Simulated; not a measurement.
# Nudged elastic band run: AlH₆OP

Input file:

```yaml
crystal:
  periodic: [false, false, false]
  atoms:
    - { symbol: Al, position_ang: [0.189417, -0.087634, 0.17604] }
    - { symbol: O, position_ang: [-0.259484, -0.660544, 1.756855] }
    - { symbol: H, position_ang: [-1.184551, -0.793426, 1.998809] }
    - { symbol: H, position_ang: [1.744171, -0.020487, -0.090089] }
    - { symbol: H, position_ang: [-0.934351, 0.1866, -0.913587] }
    - { symbol: P, position_ang: [0.241306, 3.163244, 1.427579] }
    - { symbol: H, position_ang: [1.543161, 2.657368, 1.100608] }
    - { symbol: H, position_ang: [-0.356505, 2.670198, 0.21627] }
    - { symbol: H, position_ang: [-0.114365, 1.996081, 2.184114] }
basis:
  gaussian: { orbitals: cc-pVDZ }
hamiltonian:
  xc: b3lyp
  dispersion: d4
neb:
  order_check: false
  images: 9
  f_tol: 0.05
  max_iterations: 43
  final_atoms:
    - { symbol: Al, position_ang: [0.35237479, 0.51650311, 0.20576673] }
    - { symbol: O, position_ang: [-0.3509636, -0.2421743, 2.00892032] }
    - { symbol: H, position_ang: [-1.18285928, -0.73992703, 1.95003216] }
    - { symbol: H, position_ang: [1.73972709, -0.24871434, 0.05434558] }
    - { symbol: H, position_ang: [-0.91070456, 0.10335399, -0.68564875] }
    - { symbol: P, position_ang: [0.36704397, 2.74088639, 1.07905855] }
    - { symbol: H, position_ang: [1.68489839, 3.10746462, 0.65807675] }
    - { symbol: H, position_ang: [-0.30874495, 3.36348055, -0.01912407] }
    - { symbol: H, position_ang: [-0.52197286, 0.51052701, 2.60517173] }
  initial_path:
    images:
      - { positions_ang: [[0.189417, -0.087634, 0.17604], [-0.259484, -0.660544, 1.756855], [-1.184551, -0.793426, 1.998809], [1.744171, -0.020487, -0.090089], [-0.934351, 0.1866, -0.913587], [0.241306, 3.163244, 1.427579], [1.543161, 2.657368, 1.100608], [-0.356505, 2.670198, 0.21627], [-0.114365, 1.996081, 2.184114]] }
      - { positions_ang: [[0.18095423, -0.06826532, 0.13795481], [-0.21220222, -0.53316845, 1.82719407], [-1.13416766, -0.71024209, 2.07272333], [1.70577691, 0.00807972, -0.20859004], [-0.97415214, 0.13331002, -0.91107046], [0.19535491, 3.01934614, 1.30779438], [1.32681467, 2.62694511, 1.3153085], [-0.11891233, 2.79066699, 0.17658927], [-0.10066737, 1.84472787, 2.13869513]] }
      - { positions_ang: [[0.17249145, -0.04889664, 0.09986963], [-0.16492044, -0.4057929, 1.89753315], [-1.08378432, -0.62705819, 2.14663765], [1.66738281, 0.03664644, -0.32709107], [-1.01395328, 0.08002004, -0.90855391], [0.14940382, 2.87544829, 1.18800976], [1.11046835, 2.59652223, 1.530009], [0.11868035, 2.91113598, 0.13690854], [-0.08696974, 1.69337475, 2.09327627]] }
      - { positions_ang: [[0.16402868, -0.02952796, 0.06178444], [-0.11763866, -0.27841735, 1.96787222], [-1.03340098, -0.54387428, 2.22055198], [1.62898872, 0.06521316, -0.44559211], [-1.05375442, 0.02673007, -0.90603737], [0.10345274, 2.73155043, 1.06822514], [0.89412202, 2.56609934, 1.74470949], [0.35627302, 3.03160497, 0.0972278], [-0.07327211, 1.54202162, 2.0478574]] }
      - { positions_ang: [[0.1555659, -0.01015929, 0.02369925], [-0.07035688, -0.15104179, 2.0382113], [-0.98301765, -0.46069037, 2.29446631], [1.59059462, 0.09377988, -0.56409315], [-1.09355556, -0.02655991, -0.90352082], [0.05750165, 2.58765257, 0.94844052], [0.6777757, 2.53567646, 1.95940999], [0.5938657, 3.15207396, 0.05754707], [-0.05957448, 1.39066849, 2.00243853]] }
      - { positions_ang: [[0.14710313, 0.00920939, -0.01438594], [-0.0230751, -0.02366624, 2.10855037], [-0.93263431, -0.37750646, 2.36838064], [1.55220053, 0.1223466, -0.68259419], [-1.1333567, -0.07984989, -0.90100428], [0.01155056, 2.44375472, 0.8286559], [0.46142937, 2.50525357, 2.17411049], [0.83145837, 3.27254295, 0.01786634], [-0.04587686, 1.23931536, 1.95701966]] }
      - { positions_ang: [[0.18815746, 0.11066813, 0.0296446], [-0.0886528, -0.06736785, 2.08862436], [-0.9826793, -0.44999058, 2.28471094], [1.58970584, 0.04813442, -0.53520623], [-1.08882627, -0.04320911, -0.85793317], [0.08264924, 2.50318105, 0.87873643], [0.70612318, 2.62569578, 1.87090374], [0.60341771, 3.29073047, 0.01046826], [-0.14109606, 1.09355769, 2.08665008]] }
      - { positions_ang: [[0.22921179, 0.21212688, 0.07367513], [-0.1542305, -0.11106947, 2.06869835], [-1.0327243, -0.52247469, 2.20104125], [1.62721115, -0.02607777, -0.38781828], [-1.04429584, -0.00656834, -0.81486207], [0.15374793, 2.56260739, 0.92881696], [0.95081698, 2.74613799, 1.56769699], [0.37537704, 3.30891799, 0.00307018], [-0.23631526, 0.94780002, 2.21628049]] }
      - { positions_ang: [[0.27026613, 0.31358562, 0.11770566], [-0.2198082, -0.15477108, 2.04877234], [-1.08276929, -0.5949588, 2.11737155], [1.66471646, -0.10028996, -0.24043032], [-0.99976541, 0.03007244, -0.77179096], [0.22484661, 2.62203372, 0.97889749], [1.19551079, 2.8665802, 1.26449024], [0.14733638, 3.32710551, -0.00432791], [-0.33153446, 0.80204235, 2.3459109]] }
      - { positions_ang: [[0.31132046, 0.41504436, 0.16173619], [-0.2853859, -0.19847269, 2.02884633], [-1.13281428, -0.66744292, 2.03370186], [1.70222178, -0.17450215, -0.09304237], [-0.95523498, 0.06671321, -0.72871986], [0.29594529, 2.68146006, 1.02897802], [1.44020459, 2.98702241, 0.9612835], [-0.08070428, 3.34529303, -0.01172599], [-0.42675366, 0.65628468, 2.47554132]] }
      - { positions_ang: [[0.35237479, 0.51650311, 0.20576673], [-0.3509636, -0.2421743, 2.00892032], [-1.18285928, -0.73992703, 1.95003216], [1.73972709, -0.24871434, 0.05434558], [-0.91070456, 0.10335399, -0.68564875], [0.36704397, 2.74088639, 1.07905855], [1.68489839, 3.10746462, 0.65807675], [-0.30874495, 3.36348055, -0.01912407], [-0.52197286, 0.51052701, 2.60517173]] }
```

Command:

```bash
$ dft run input.yaml --threads 1 --pin off --max-ram 2048MiB --backend cpu --events-out ev --progress --plain --runs-dir out
```

Output, in part (warnings, iteration lines, the closing report on the highest movable image, with atoms numbered from 0):

```
NEB end point (image 0): max|allowed force component| = 2.397e-2 eV/Å (the criterion of neb.relax_end_points is 1.000e-2)
NEB end point (image 10): max|allowed force component| = 5.917e-3 eV/Å (the criterion of neb.relax_end_points is 1.000e-2)
NEB iter   1: max|band force component| = 2.094e1 eV/Å  barrier→ = 8.5020 eV  barrier← = 8.4790 eV  Δτ_max = 0.2000 Å  (263 SCF iters)
NEB iter   2: max|band force component| = 8.742e0 eV/Å  barrier→ = 3.1988 eV  barrier← = 3.1758 eV  Δτ_max = 0.2000 Å  (253 SCF iters)
NEB iter   3: max|band force component| = 4.658e0 eV/Å  barrier→ = 1.2983 eV  barrier← = 1.2753 eV  Δτ_max = 0.2000 Å  (245 SCF iters)
NEB iter   4: max|band force component| = 1.407e0 eV/Å  barrier→ = 1.0627 eV  barrier← = 1.0397 eV  Δτ_max = 0.1990 Å  (235 SCF iters)
NEB iter   5: max|band force component| = 6.836e-1 eV/Å  barrier→ = 0.9514 eV  barrier← = 0.9284 eV  Δτ_max = 0.1985 Å  (229 SCF iters)
NEB iter   6: max|band force component| = 4.390e-1 eV/Å  barrier→ = 0.9190 eV  barrier← = 0.8960 eV  CI = image 4  Δτ_max = 0.2000 Å  (224 SCF iters)
NEB iter   7: max|band force component| = 3.962e-1 eV/Å  barrier→ = 0.9379 eV  barrier← = 0.9149 eV  CI = image 4  Δτ_max = 0.1983 Å  (229 SCF iters)
NEB iter   8: max|band force component| = 3.844e-1 eV/Å  barrier→ = 0.9152 eV  barrier← = 0.8922 eV  CI = image 4  Δτ_max = 0.2000 Å  (221 SCF iters)
NEB iter   9: max|band force component| = 3.555e-1 eV/Å  barrier→ = 0.8833 eV  barrier← = 0.8603 eV  CI = image 4  Δτ_max = 0.2000 Å  (225 SCF iters)
NEB iter  10: max|band force component| = 3.123e-1 eV/Å  barrier→ = 0.8632 eV  barrier← = 0.8403 eV  CI = image 4  Δτ_max = 0.1996 Å  (226 SCF iters)
NEB iter  11: max|band force component| = 2.596e-1 eV/Å  barrier→ = 0.8536 eV  barrier← = 0.8306 eV  CI = image 4  Δτ_max = 0.2000 Å  (229 SCF iters)
NEB iter  12: max|band force component| = 3.004e-1 eV/Å  barrier→ = 0.8482 eV  barrier← = 0.8253 eV  CI = image 4  Δτ_max = 0.0998 Å  (227 SCF iters)
NEB iter  13: max|band force component| = 1.503e-1 eV/Å  barrier→ = 0.8466 eV  barrier← = 0.8237 eV  CI = image 4  Δτ_max = 0.0570 Å  (224 SCF iters)
NEB iter  14: max|band force component| = 9.198e-2 eV/Å  barrier→ = 0.8459 eV  barrier← = 0.8230 eV  CI = image 4  Δτ_max = 0.0158 Å  (223 SCF iters)
NEB iter  15: max|band force component| = 7.339e-2 eV/Å  barrier→ = 0.8458 eV  barrier← = 0.8228 eV  CI = image 4  Δτ_max = 0.0160 Å  (207 SCF iters)
NEB iter  16: max|band force component| = 3.235e-2 eV/Å  barrier→ = 0.8456 eV  barrier← = 0.8226 eV  CI = image 4  Δτ_max = 0.0000 Å  (420 SCF iters)
Total energy: -18031.61215671 eV, -662.6495244933 hartree
Atom 0 at     0.359907     0.332449     0.201993 Å, force    -0.002916    -0.001870     0.011833 eV/Å
Atom 1 at    -0.285304    -0.202583     1.892407 Å, force     0.014652    -0.001179     0.001982 eV/Å
Atom 2 at    -1.172233    -0.584860     1.992315 Å, force    -0.005452     0.009086    -0.009506 eV/Å
Atom 3 at     1.899469     0.025264     0.017248 Å, force     0.001712     0.000683    -0.001575 eV/Å
Atom 4 at    -0.742775     0.215409    -0.932511 Å, force    -0.004934    -0.002064    -0.002271 eV/Å
Atom 5 at     0.068533     2.701396     1.477184 Å, force     0.005795     0.001812    -0.005791 eV/Å
Atom 6 at     1.455059     2.697250     1.120282 Å, force    -0.005512     0.000929     0.003136 eV/Å
Atom 7 at    -0.433489     2.854908     0.142217 Å, force     0.000042    -0.000750     0.002456 eV/Å
Atom 8 at    -0.280367     1.072166     1.945465 Å, force    -0.003387    -0.006647    -0.000265 eV/Å
Dipole moment:    -0.290733    -0.178145     0.066498 e Å
```

The run converged. A vibrational analysis at the climbing image gives one clearly imaginary mode, 1174i cm⁻¹: a first-order saddle point. The orbitals stay closed-shell, which can raise the energy where a bond breaks towards radicals; this wasn't checked here.

Final band (atoms are numbered from 1 in the order of the input):

```csv
image,path coordinate (Å),energy (kcal/mol),P6–H9 (Å),Al1–P6 (Å),O2–H9 (Å)
0,0.00,0.0,1.44,3.48,2.69
1,0.36,0.3,1.44,3.38,2.43
2,0.72,2.3,1.44,3.16,2.07
3,1.08,10.5,1.51,2.90,1.67
4,1.44,19.5,1.73,2.71,1.28
5,1.70,14.8,1.93,2.59,1.08
6,1.95,8.8,2.09,2.48,1.01
7,2.21,4.5,2.24,2.42,0.99
8,2.46,1.9,2.42,2.40,0.98
9,2.71,0.8,2.63,2.39,0.98
10,2.97,0.5,2.84,2.39,0.98
```

Run time: 5.9 min on 1 thread of Intel(R) Xeon(R) Platinum 8488C (Sapphire Rapids), with other jobs on the host, peak memory 0.18 GiB.
